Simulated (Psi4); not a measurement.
# CCSD/cc-pVDZ (sweep point 8) run of CH3NO (formaldoxime)

Aim: the energy of CH3NO (formaldoxime). The job is set up through a Python script.

Program for the calculation: Psi4 1.11.

**1. The system as given**

The species is CH3NO (6 atoms), typed as a singlet with charge 0. SMILES: `C=NO`. The coordinates come from a GFN2-xTB relaxation.

Bond lengths: C1–N2 1.256 Å, N2–O3 1.388 Å, C1–H4 1.076 Å, C1–H5 1.086 Å, O3–H6 0.968 Å. Angles: C1–N2–O3 116.0°, N2–C1–H4 116.5°, N2–C1–H5 124.3°, N2–O3–H6 104.7°, H4–C1–H5 119.2°.

**2. A single-point energy at CCSD/cc-pVDZ (sweep point 8)**

calc.py reads:

```python
import psi4

psi4.set_memory(1600000000)
psi4.set_num_threads(1)
psi4.core.set_output_file('ch3no.out', False)

m = psi4.geometry("""
C     -0.646970     0.287100    -0.538110
N     -0.049470    -0.553420     0.178870
O      1.120090    -0.115520     0.784220
H     -1.555160    -0.043500    -1.010430
H     -0.304790     1.305140    -0.702260
H      1.436290    -0.879800     1.287700
symmetry c1
""")

options = {'basis': 'cc-pVDZ', 'scf_type': 'pk', 'num_frozen_docc': 3, 'level_shift': 0.5}
psi4.set_options(options)

e_tot, wfn = psi4.energy('ccsd', return_wfn=True)
print(f'ccsd energy: {e_tot:.10f} Eh')
for k, v in sorted(psi4.core.scalar_variables().items()):
    print(f'{k:45s} {v:18.10f}')
```

Launch:

```bash
python calc.py
```

ch3no.out:

```text
=> Loading Basis Set <=

    Name: CC-PVDZ
    Role: ORBITAL
    Keyword: BASIS

         ---------------------------------------------------------
                                   SCF
                              RHF Reference
                        1 Threads,   1525 MiB Core
         ---------------------------------------------------------

  ==> Geometry <==

    Molecular point group: c1
    Full point group: C1

    Geometry (in Angstrom), charge = 0, multiplicity = 1:

       Center              X                  Y                   Z               Mass
    ------------   -----------------  -----------------  -----------------  -----------------
         C           -0.847594234434     0.415200807159    -0.719415216559    12.000000000000
         N           -0.250094234434    -0.425319192841    -0.002435216559    14.003074004430
         O            0.919465765566     0.012580807159     0.602914783441    15.994914619570
         H           -1.755784234434     0.084600807159    -1.191735216559     1.007825032230
         H           -0.505414234434     1.433240807159    -0.883565216559     1.007825032230
         H            1.235665765566    -0.751699192841     1.106394783441     1.007825032230

  Running in c1 symmetry.

[... 78 lines left out ...]
   @RHF iter   1:  -168.80491790520776   -7.73219e-01   5.36234e-03 ADIIS/DIIS
[... 2 lines left out ...]
   @RHF iter   4:  -168.85853499211348   -8.48181e-04   1.96707e-04 ADIIS/DIIS
[... 2 lines left out ...]
   @RHF iter   7:  -168.85863381588030   -1.13109e-06   6.25955e-06 DIIS
[... 2 lines left out ...]
   @RHF iter  10:  -168.85863392710959   -1.00206e-09   1.21582e-07 DIIS
[... 2 lines left out ...]
  Energy and wave function converged.
[... 31 lines left out ...]
    Nuclear Repulsion Energy =             70.8741479401189451
[... 2 lines left out ...]
    Total Energy =                       -168.8586339271829502
[... 16 lines left out ...]
 Dipole Z            :          0.7938490           -0.9054154           -0.1115664
[... 93 lines left out ...]
	Nuclear Rep. energy          =     70.87414794011895
[... 2 lines left out ...]
	Two-electron energy          =     59.30883434591124
[... 21 lines left out ...]
    E_Convergence   =     1.0e-06
[... 28 lines left out ...]
    Iterations converged.

    Largest TIA Amplitudes:
              8   0        -0.0336525361
              6   0         0.0230147715
              8   7         0.0199417281
              8  14        -0.0106194126
              8  19        -0.0105447743
              7   2        -0.0103300537
              7   3        -0.0093821614
              6  14        -0.0077175188
              5   5        -0.0073973411
              5   2        -0.0071492368

    Largest TIjAb Amplitudes:
      8   8   0   0        -0.1118359181
      6   8   0   0        -0.0472486070
      8   6   0   0        -0.0472486070
      6   6   0   0        -0.0359764081
      8   8   0   7         0.0274799260
      8   8   7   0         0.0274799260
      7   7   5   5        -0.0247146876
      8   8   7   7        -0.0235476602
      5   5   6   6        -0.0224233964
      7   7   0   0        -0.0212617993

    SCF energy       (wfn)                    = -168.858633927182950
    Reference energy (file100)                = -168.858633927182836

    Opposite-spin MP2 correlation energy      =   -0.362968554543380
    Same-spin MP2 correlation energy          =   -0.122959434967658
    Singles MP2 correlation energy            =   -0.000000000000000
    MP2 correlation energy                    =   -0.485927989511038
      * MP2 total energy                      = -169.344561916693863

    Opposite-spin CCSD correlation energy     =   -0.402219630682215
    Same-spin CCSD correlation energy         =   -0.108131636416487
    Singles CCSD correlation energy           =    0.000000000000000
    CCSD correlation energy                   =   -0.510351267098702
      * CCSD total energy                     = -169.368985194281549
```

Standard output:

```text
ccsd energy: -169.3689851943 Eh
CC D1 DIAGNOSTIC                                    0.0451987435
CC D2 DIAGNOSTIC                                    0.1927541592
CC NEW D1 DIAGNOSTIC                                0.0451987435
CC T1 DIAGNOSTIC                                    0.0142030818
CCSD CORRELATION ENERGY                            -0.5103512671
CCSD DOUBLES ENERGY                                -0.5103512671
CCSD ITERATIONS                                    15.0000000000
CCSD OPPOSITE-SPIN CORRELATION ENERGY              -0.4022196307
CCSD SAME-SPIN CORRELATION ENERGY                  -0.1081316364
CCSD SINGLES ENERGY                                 0.0000000000
CCSD TOTAL ENERGY                                -169.3689851943
CURRENT CORRELATION ENERGY                         -0.5103512671
CURRENT ENERGY                                   -169.3689851943
CURRENT REFERENCE ENERGY                         -168.8586339272
DD SOLVATION ENERGY                                 0.0000000000
HF KINETIC ENERGY                                 168.7029288884
HF POTENTIAL ENERGY                              -337.5615628156
HF TOTAL ENERGY                                  -168.8586339272
HF VIRIAL RATIO                                     2.0009229540
MP2 CORRELATION ENERGY                             -0.4859279895
MP2 DOUBLES ENERGY                                 -0.4859279895
MP2 OPPOSITE-SPIN CORRELATION ENERGY               -0.3629685545
MP2 SAME-SPIN CORRELATION ENERGY                   -0.1229594350
MP2 SINGLES ENERGY                                 -0.0000000000
MP2 TOTAL ENERGY                                 -169.3445619167
NUCLEAR REPULSION ENERGY                           70.8741479401
ONE-ELECTRON ENERGY                              -370.8342318006
PCM POLARIZATION ENERGY                             0.0000000000
PE ENERGY                                           0.0000000000
SCF ITERATION ENERGY                             -168.8586339272
SCF ITERATIONS                                     12.0000000000
SCF TOTAL ENERGY                                 -168.8586339272
TWO-ELECTRON ENERGY                               131.1014499333
```

Wall time 3.9 s (1 thread of Intel Xeon 6975P-C (Granite Rapids), shared host); peak memory 0.27 GiB.

**3. Summary of results**

At CCSD/cc-pVDZ (sweep point 8), 3 core orbitals frozen:

| quantity | value |
| --- | --- |
| total energy | -169.36899 Eh |
| HOMO energy (Hartree–Fock orbitals) | -10.96 eV |
| LUMO energy (Hartree–Fock orbitals) | 4.53 eV |
| HOMO–LUMO gap (Hartree–Fock orbitals) | 15.49 eV |
| correlation energy (3 core orbitals frozen) | -510.4 mEh |
| T1 diagnostic | 0.014 |
